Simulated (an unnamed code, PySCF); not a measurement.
This PySCF input computes a PBE/def2-TZVPD energy:

```python
from pyscf import gto, scf, dft

mol = gto.M(
    atom='''
    C     0.86960503    1.66518517   -0.12267063
    C     0.10658209    0.63012540    0.03870510
    C    -0.68708286   -0.44387260    0.20689303
    C    -0.34283198   -1.75679535   -0.09043260
    H     1.53637185    2.01545253    0.66246752
    H     0.88059896    2.23165153   -1.05148823
    H    -1.67916485   -0.25344235    0.61049230
    H     0.62962337   -2.00162375   -0.49338437
    H    -1.04506298   -2.55989368    0.07694336
    ''',
    basis='def2-tzvpd',
    charge=0,
    spin=1,
    verbose=4,
)

mf = dft.UKS(mol, xc='pbe').density_fit(auxbasis='def2-universal-jkfit')
mf.grids.level = 3
mf.conv_tol = 1e-9
mf.max_cycle = 100
mf.max_memory = 1500
mf.kernel()
if not mf.converged:
    mf = mf.newton()
    mf.kernel(mf.make_rdm1())
for _ in range(2):
    mo, _, stable, _ = mf.stability(return_status=True)
    if stable:
        break
    mf.kernel(mf.make_rdm1(mo, mf.mo_occ))
mf.analyze()
```

**Question.** Write an input for the same energy in the unnamed code and say what it gives.

**Answer.** 
Unnamed-code input:
```yaml
crystal:
  periodic: [false, false, false]
  atoms:
    - {symbol: C, position_ang: [0.86960503, 1.66518517, -0.12267063]}
    - {symbol: C, position_ang: [0.10658209, 0.63012540, 0.03870510]}
    - {symbol: C, position_ang: [-0.68708286, -0.44387260, 0.20689303]}
    - {symbol: C, position_ang: [-0.34283198, -1.75679535, -0.09043260]}
    - {symbol: H, position_ang: [1.53637185, 2.01545253, 0.66246752]}
    - {symbol: H, position_ang: [0.88059896, 2.23165153, -1.05148823]}
    - {symbol: H, position_ang: [-1.67916485, -0.25344235, 0.61049230]}
    - {symbol: H, position_ang: [0.62962337, -2.00162375, -0.49338437]}
    - {symbol: H, position_ang: [-1.04506298, -2.55989368, 0.07694336]}
basis:
  gaussian:
    orbitals: def2-TZVPD
hamiltonian:
  xc: {name: PBE}
magnetization: {spin_polarized: true, initial_magnetization: 1}
output: {forces: true}
```
It gives -155.16918 Eh, and PySCF -155.16927 Eh, a difference of 0.09 mEh, from the treatment of integrals and grids.

It need not be the lowest isomer of its formula.
